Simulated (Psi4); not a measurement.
Here is a job for Psi4.
```
memory 2 GB

molecule {
1 2
  B     0.00409589    0.01392452    0.00870572
  Cl    1.75461390   -0.24874663   -0.43087965
  Cl   -0.68171649   -0.74958120    1.51644082
  Cl   -1.07410209    0.99423238   -1.08812167
}

set basis sto-3g
set reference uks

energy('pbe')
print_variables()
```

What is the computed <S^2> (PBE/STO-3G run with Psi4 1.11)?

0.751

Predict the number of basis functions from PBE/STO-3G.

32

What total energy does PBE/STO-3G give?

-1389.212131 Ha

These values belong to the state on which the SCF converged, which isn't shown to be the lowest.
